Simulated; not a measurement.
Mulliken charges of C2H3FN2, SMILES `NC1=NC1F` from r2SCAN/def2-TZVPP (PBE0-D4/def2-TZVP geometry).

| atom | x (Å) | y (Å) | z (Å) | charge (e) |
| --- | --- | --- | --- | --- |
| N1 | -0.087 | 1.397 | -0.349 | -0.343 |
| C2 | 0.097 | 0.200 | 0.196 | 0.261 |
| N3 | 0.696 | -0.387 | 1.155 | -0.288 |
| C4 | -0.102 | -1.199 | 0.247 | 0.140 |
| F5 | 0.571 | -2.006 | -0.636 | -0.233 |
| H6 | -0.562 | 1.478 | -1.228 | 0.203 |
| H7 | 0.473 | 2.173 | -0.037 | 0.193 |
| H8 | -0.993 | -1.713 | 0.597 | 0.066 |

**Question.** By hand: the dipole of these point charges (1 e Å = 4.8032 D).

**Answer.** Σ q r = (-0.381, 0.590, -0.196) e Å, of length 0.729 e Å = 3.50 D.

**Question.** How does the dipole of the full density compare? (An estimate is asked.)

**Answer.** The calculation gave: (-0.414, 0.706, -0.390) e Å, 4.35 D; the point charges give 0.80 times that, at 10° from its direction.

Point charges leave out the atoms' own dipoles, such as those of lone pairs, and Mulliken's split depends on the basis, so the two needn't agree.

Wall times of runs on this molecule (8 atoms): PBE0-D4/def2-TZVPP single point, 2.9 s; PBE0-D4/def2-TZVP relaxation, 26 s; PBE0-D4/def2-TZVP vibrational analysis, 1.8 min. They ran on 2 threads of Arm Neoverse V1. The hosts were shared, so the times are rough. The program was a development build.
